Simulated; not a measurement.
Born–Oppenheimer molecular dynamics of H$_{2}$MgS (4 atoms, charge 0, multiplicity 1). It starts from a relaxed structure.

The calculation used RKS BLYP-D4/def2-SVP.

```yaml
ensemble: NVE (velocity Verlet)
time_step: 0.5 fs
steps_asked: 166
starting_velocities_drawn_for: 1000 K
masses: H 3.016 u
seed: 232890
```

Frames 2.5 fs apart, positions in Å, forces in eV/Å.

Velocities at 25.0 fs (Å/ps):

```
Mg 2.80 -2.39 -0.91
S -1.33 0.07 0.34
H -12.45 14.84 -0.14
H 4.09 3.70 3.85
```

```xyz
4
Properties=species:S:1:pos:R:3:forces:R:3 time_fs=25.0 energy_less_start_eV=0.172 T=336
Mg 0.074 -0.820 0.197 -0.40 0.17 0.23
S -0.612 1.010 -1.065 0.60 0.42 0.11
H -0.153 -1.804 1.548 0.24 -0.26 0.00
H 0.336 1.806 -0.415 -0.45 -0.33 -0.33
4
Properties=species:S:1:pos:R:3:forces:R:3 time_fs=27.5 energy_less_start_eV=0.202 T=220
Mg 0.081 -0.826 0.195 -0.41 0.32 0.08
S -0.614 1.010 -1.065 0.76 0.49 0.22
H -0.182 -1.770 1.548 0.23 -0.36 0.13
H 0.341 1.811 -0.409 -0.58 -0.45 -0.42
4
Properties=species:S:1:pos:R:3:forces:R:3 time_fs=30.0 energy_less_start_eV=0.216 T=164
Mg 0.086 -0.831 0.193 -0.42 0.42 -0.02
S -0.616 1.012 -1.063 0.68 0.37 0.16
H -0.206 -1.743 1.550 0.22 -0.43 0.21
H 0.335 1.808 -0.412 -0.48 -0.36 -0.35
4
Properties=species:S:1:pos:R:3:forces:R:3 time_fs=32.5 energy_less_start_eV=0.220 T=148
Mg 0.091 -0.835 0.191 -0.44 0.46 -0.04
S -0.616 1.014 -1.062 0.38 0.07 -0.04
H -0.226 -1.724 1.557 0.22 -0.44 0.22
H 0.319 1.798 -0.421 -0.17 -0.09 -0.14
4
Properties=species:S:1:pos:R:3:forces:R:3 time_fs=35.0 energy_less_start_eV=0.231 T=106
Mg 0.094 -0.837 0.189 -0.46 0.44 0.00
S -0.615 1.016 -1.060 -0.04 -0.32 -0.33
H -0.241 -1.715 1.568 0.24 -0.41 0.16
H 0.300 1.786 -0.432 0.27 0.29 0.16
4
Properties=species:S:1:pos:R:3:forces:R:3 time_fs=37.5 energy_less_start_eV=0.247 T=46
Mg 0.096 -0.839 0.187 -0.50 0.38 0.11
S -0.614 1.018 -1.059 -0.37 -0.62 -0.55
H -0.252 -1.713 1.582 0.26 -0.34 0.05
H 0.287 1.780 -0.441 0.60 0.57 0.39
4
Properties=species:S:1:pos:R:3:forces:R:3 time_fs=40.0 energy_less_start_eV=0.247 T=44
Mg 0.097 -0.840 0.185 -0.52 0.31 0.24
S -0.614 1.018 -1.059 -0.36 -0.61 -0.54
H -0.257 -1.718 1.597 0.29 -0.25 -0.08
H 0.285 1.785 -0.442 0.59 0.56 0.38
4
Properties=species:S:1:pos:R:3:forces:R:3 time_fs=42.5 energy_less_start_eV=0.235 T=93
Mg 0.097 -0.840 0.184 -0.54 0.23 0.37
S -0.615 1.018 -1.060 -0.02 -0.31 -0.31
H -0.257 -1.728 1.611 0.32 -0.17 -0.20
H 0.294 1.800 -0.436 0.25 0.25 0.15
4
Properties=species:S:1:pos:R:3:forces:R:3 time_fs=45.0 energy_less_start_eV=0.230 T=110
Mg 0.095 -0.839 0.184 -0.55 0.17 0.46
S -0.616 1.017 -1.062 0.40 0.08 -0.03
H -0.250 -1.741 1.621 0.33 -0.11 -0.29
H 0.309 1.821 -0.428 -0.18 -0.14 -0.14
4
Properties=species:S:1:pos:R:3:forces:R:3 time_fs=47.5 energy_less_start_eV=0.234 T=96
Mg 0.092 -0.838 0.185 -0.54 0.13 0.52
S -0.616 1.016 -1.063 0.69 0.35 0.17
H -0.236 -1.757 1.625 0.33 -0.06 -0.35
H 0.319 1.839 -0.422 -0.48 -0.42 -0.34
4
Properties=species:S:1:pos:R:3:forces:R:3 time_fs=50.0 energy_less_start_eV=0.226 T=125
Mg 0.088 -0.837 0.188 -0.51 0.11 0.53
S -0.615 1.015 -1.065 0.75 0.44 0.22
H -0.216 -1.774 1.622 0.32 -0.05 -0.36
H 0.321 1.849 -0.422 -0.56 -0.50 -0.40
4
Properties=species:S:1:pos:R:3:forces:R:3 time_fs=52.5 energy_less_start_eV=0.200 T=228
Mg 0.082 -0.835 0.191 -0.48 0.12 0.50
S -0.612 1.016 -1.066 0.59 0.32 0.12
H -0.190 -1.792 1.611 0.30 -0.05 -0.33
H 0.311 1.849 -0.431 -0.41 -0.38 -0.29
```

Of the whole run (83 fs, mean temperature of the second half 533 K): The conserved energy stayed within 0.03 meV per atom of its start (net change 0.026 meV per atom), so the integration is sound. The temperature averaged 0.53 of the 1000 K drawn at the start: a run that starts near a minimum puts about half its kinetic energy into the potential. A run of 0.083 ps of so small a system gives no equilibrium averages.

The run took 72 s on 1 CPU thread of a shared host.
